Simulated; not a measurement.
The gradient vanishes at this geometry of CHCl3.

```xyz
5

C      0.0000     0.0065     0.0000
Cl     2.0761    -0.2905     0.0000
Cl     0.0000     1.6404     0.0000
Cl    -2.0761    -0.2905     0.0000
H      0.0000    -1.0660     0.0000
```
Charge 0, spin multiplicity 1.

Q: Is this stationary point a minimum or a saddle point for PBE0-D3(BJ)/def2-TZVP, restricted? Give the evidence from the Hessian.

A: Saddle of order 2, 1098i, 687i cm⁻¹. Vibrational wavenumbers (cm⁻¹): 1098i, 687i, 246, 261, 312, 472, 871, 1138, 3294. The lowest imaginary mode moves mainly H5. Stepping along it and relaxing lowers the energy by 4.64 eV: the bonds are kept, in a shape that is tetrahedral (that point against this one: C–Cl 1.76 against 1.63/2.10 Å; sorted bond angles differing by up to 72°), and the point group is then C3v (minimum). The finite-difference Hessian keeps the D3 coordination weights fixed.
